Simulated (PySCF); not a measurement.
Ligand series Mo(CO)5L. Isolated molecules, 0 K electronic values unless said otherwise. One relaxed conformer stands for each flexible species; it need not be the lowest. Multiplicities are imposed; where one is given, others were not computed. Strings in code marks are SMILES.

Level of theory: TPSSh-D3(BJ)/def2-TZVP // BP86-D3(BJ)/def2-SVP (PySCF). All candidates: neutral, multiplicity 1. 

```
Quantity         Result
-------------  --------
HOMO           -6.80 eV
HOMO–LUMO gap   6.79 eV
LUMO           -0.02 eV
```

Say which member has these values.
A. [Mo(CO)5]
B. [Mo(CO)5(H2S)]
C. [Mo(CO)5(N2)]
D. `S`

D, `S`. The others give [Mo(CO)5(N2)]: -6.66 eV, 3.97 eV, -2.68 eV; [Mo(CO)5(H2S)]: -6.15 eV, 3.60 eV, -2.55 eV; [Mo(CO)5]: -6.58 eV, 2.79 eV, -3.79 eV
